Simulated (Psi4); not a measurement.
# [SiH3]+ (SMILES [SiH3+]): CISD/may-cc-pVTZ

Aim: the energy difference between two shapes of [SiH3]+ at CISD/may-cc-pVTZ, from 2 runs. 

The calculation is run with Psi4 1.11.

**1. The molecule**

[SiH3]+ has 4 atoms, charge +1, and is taken as a singlet. As SMILES, `[SiH3+]`. The shape is that of a PBE0-D4/def2-TZVP optimisation.

Bond lengths: Si1–H2 1.472 Å, Si1–H3 1.472 Å, Si1–H4 1.472 Å. Angles: H2–Si1–H3 120.0°, H2–Si1–H4 120.0°, H3–Si1–H4 120.0°.

**2. The energy at CISD/may-cc-pVTZ**

File h3si.xyz:

```xyz
4
H3Si
Si     0.000000     0.000000     0.000000
H      0.686900     0.675400     1.113000
H     -0.118400    -1.467200    -0.009900
H     -0.568500     0.791700    -1.103100
```

File job.py:

```python
import psi4

psi4.set_memory(1600000000)
psi4.set_num_threads(1)
psi4.core.set_output_file('psi4.out', False)

with open('h3si.xyz') as f:
    atoms = ''.join(f.readlines()[2:])
geom = psi4.geometry('1 1\n' + atoms + 'symmetry c1')

psi4.set_options(dict(basis='may-cc-pVTZ', reference='rhf', scf_type='pk', freeze_core=True))

result = psi4.energy("cisd", molecule=geom)
print(f'total energy {result:.8f} hartree = {result * 27.211386:.5f} eV')
```

On the command line:

```sh
python job.py
```

psi4.out:

```text
[...]
  Running in c1 symmetry.
[...]
  Nuclear repulsion =   15.721450087033412
[...]
  Multiplicity = 1
[...]
  Nalpha       = 8
  Nbeta        = 8
[...]
    Number of basis functions: 80
[...]
   @RHF iter   1:  -290.32879355631439   -2.26436e-01   2.14834e-03 DIIS/ADIIS
[...]
   @RHF iter   8:  -290.36192637315264   -1.47224e-11   3.29327e-09 DIIS
[...]
    Orbital Energies [Eh]
    ---------------------
    Doubly Occupied:
       1A    -69.120637     2A     -6.465073     3A     -4.571422
       4A     -4.568085     5A     -4.568085     6A     -0.987477
       7A     -0.774482     8A     -0.774472
[...]
  @RHF Final Energy:  -290.36192637315264
   => Energetics <=
    Nuclear Repulsion Energy =             15.7214500870334124
    One-Electron Energy =                -428.5072854627547372
    Two-Electron Energy =                 122.4239090025686778
    Total Energy =                       -290.3619263731526416
[...]
 Multipole Moments:
 ------------------------------------------------------------------------------------
     Multipole            Electronic (a.u.)      Nuclear  (a.u.)        Total (a.u.)
 ------------------------------------------------------------------------------------
 L = 1.  Multiply by 2.5417464519 to convert [e a0] to [Debye]
 Dipole X            :         -0.0000022            0.0000000           -0.0000022
 Dipole Y            :          0.0001274           -0.0000845            0.0000428
 Dipole Z            :         -0.0000052           -0.0000000           -0.0000052
 Magnitude           :                                                    0.0000432
[...]
      * SCS-MP2 total energy:                 -290.479004353531
[...]
      * MP2 total energy:                     -290.464765118716
[...]
      * CISD total energy:                    -290.484532021189
[...]
```

The script printed:

```text
total energy -290.48453202 hartree = -7904.48673 eV
```

Wall time 6.6 s (1 thread of Intel Xeon Platinum 8559C (Emerald Rapids), shared host); peak memory 0.47 GiB.

**3. The distorted shape, same level**

File h3si.xyz:

```xyz
4
H3Si
Si     0.005671     0.100411     0.054779
H      0.843906     0.757681     1.092807
H     -0.114180    -1.417628    -0.039252
H     -0.586181     0.835482    -0.960270
```

File run_ase.py:

```python
import numpy as np
from ase.calculators.psi4 import Psi4
from ase.io import read

mol = read('h3si.xyz')
calc = Psi4(atoms=mol, method='cisd', basis='may-cc-pVTZ', memory='1600MB', num_threads=1, charge=1, multiplicity=1, label='h3si', reference='rhf')
calc.psi4.set_options({'scf_type': 'pk', 'freeze_core': True})
mol.calc = calc

print(f'energy: {mol.get_potential_energy():.6f} eV')
```

On the command line:

```sh
python run_ase.py
```

h3si.dat:

```text
[...]
  Running in c1 symmetry.
[...]
  Nuclear repulsion =   15.808093704980408
[...]
  Multiplicity = 1
[...]
  Nalpha       = 8
  Nbeta        = 8
[...]
    Number of basis functions: 80
[...]
   @RHF iter   1:  -290.32415002844789   -2.16458e-01   2.15414e-03 ADIIS/DIIS
[...]
   @RHF iter   9:  -290.35729412957028   -4.09273e-12   4.13821e-09 DIIS
[...]
    Orbital Energies [Eh]
    ---------------------
    Doubly Occupied:
       1A    -69.119347     2A     -6.464540     3A     -4.570728
       4A     -4.568031     5A     -4.567071     6A     -0.990856
       7A     -0.784997     8A     -0.765175
[...]
  @RHF Final Energy:  -290.35729412957028
   => Energetics <=
    Nuclear Repulsion Energy =             15.8080937049804078
    One-Electron Energy =                -428.6692857099060348
    Two-Electron Energy =                 122.5038978753553494
    Total Energy =                       -290.3572941295702776
[...]
 Multipole Moments:
 ------------------------------------------------------------------------------------
     Multipole            Electronic (a.u.)      Nuclear  (a.u.)        Total (a.u.)
 ------------------------------------------------------------------------------------
 L = 1.  Multiply by 2.5417464519 to convert [e a0] to [Debye]
 Dipole X            :         -0.1330676            0.1069612           -0.0261064
 Dipole Y            :          0.1236686           -0.1062562            0.0174124
 Dipole Z            :          0.1104475           -0.0600623            0.0503852
 Magnitude           :                                                    0.0593583
[...]
      * SCS-MP2 total energy:                 -290.474486508925
[...]
      * MP2 total energy:                     -290.460232616919
[...]
      * CISD total energy:                    -290.480009560754
[...]
```

Standard output:

```text
energy: -7904.363673 eV
```

Wall time 6.9 s (1 thread of Intel Xeon Platinum 8559C (Emerald Rapids), shared host); peak memory 0.49 GiB.

**4. Summary of results**

At CISD/may-cc-pVTZ, 5 core orbitals frozen:

| quantity | value |
| --- | --- |
| first shape: total energy | -290.48453 Eh |
| first shape: HOMO energy (Hartree–Fock orbitals) | -21.07 eV |
| first shape: LUMO energy (Hartree–Fock orbitals) | -6.66 eV |
| first shape: HOMO–LUMO gap (Hartree–Fock orbitals) | 14.41 eV |
| first shape: correlation energy (5 core orbitals frozen) | -122.6 mEh |
| distorted shape: total energy | -290.48001 Eh |
| distorted shape: HOMO energy (Hartree–Fock orbitals) | -20.82 eV |
| distorted shape: LUMO energy (Hartree–Fock orbitals) | -6.68 eV |
| distorted shape: HOMO–LUMO gap (Hartree–Fock orbitals) | 14.14 eV |
| distorted shape: correlation energy (5 core orbitals frozen) | -122.7 mEh |
| energy change with the atoms displaced | 0.123 eV |

**Reading.** With the atoms displaced the energy rises by 0.12 eV (2.8 kcal/mol). The first shape isn't relaxed at this level, so the change isn't measured from a minimum.
